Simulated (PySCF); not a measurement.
A molecule has these computed properties:

| Quantity | Value |
|---|---|
| orbital gap (PBE/def2-TZVPD, PySCF; gas phase, geometry B3LYP-D3(BJ)/def2-TZVP) | 5.12 eV |
| highest occupied level (M06-2X/def2-TZVPD, PySCF; gas phase, geometry B3LYP-D3(BJ)/def2-TZVP) | -8.33 eV |
| orbital gap (M06-2X/def2-TZVPD, PySCF; gas phase, geometry B3LYP-D3(BJ)/def2-TZVP) | 8.88 eV |
| highest occupied level (PBE/def2-TZVPD, PySCF; gas phase, geometry B3LYP-D3(BJ)/def2-TZVP) | -5.38 eV |
| orbital gap (r2SCAN/def2-TZVPD, PySCF; gas phase, geometry B3LYP-D3(BJ)/def2-TZVP) | 6.18 eV |
| highest occupied level (r2SCAN/def2-TZVPD, PySCF; gas phase, geometry B3LYP-D3(BJ)/def2-TZVP) | -5.66 eV |

### Question
Which substance is it?
A) C2H2F+ (cation, charge +1, of SMILES C=[C]F)
B) H8NSi2+ (SMILES [SiH3][NH2+][SiH3])
C) H6NSi2+ (cation, charge +1, of SMILES [SiH2]N[SiH3])
D) C2H7N (SMILES CCN)

### Answer
D, C2H7N (SMILES CCN). The others are cations, whose levels lie far deeper: H6NSi2+ (cation of SMILES [SiH2]N[SiH3]) has highest occupied level -12.60 eV (PBE/def2-TZVPD, PySCF; gas phase, geometry TPSSh-D3(BJ)/def2-SVP) and highest occupied level -14.98 eV (M06-2X/def2-TZVPD, PySCF; gas phase, geometry PBE0-D3(BJ)/def2-SVP); C2H2F+ (cation of SMILES C=[C]F) has highest occupied level -14.96 eV (PBE/def2-TZVPD, PySCF; gas phase, geometry PBE-D3(BJ)/def2-TZVP) and orbital gap 3.44 eV (PBE/def2-TZVPD, PySCF; gas phase, geometry PBE-D3(BJ)/def2-TZVP); H8NSi2+ (SMILES [SiH3][NH2+][SiH3]) has highest occupied level -13.44 eV (PBE/def2-TZVPD, PySCF; gas phase, geometry PBE0-D3(BJ)/def2-SVP) and highest occupied level -13.79 eV (r2SCAN/def2-TZVPD, PySCF; gas phase, geometry PBE0-D3(BJ)/def2-SVP).
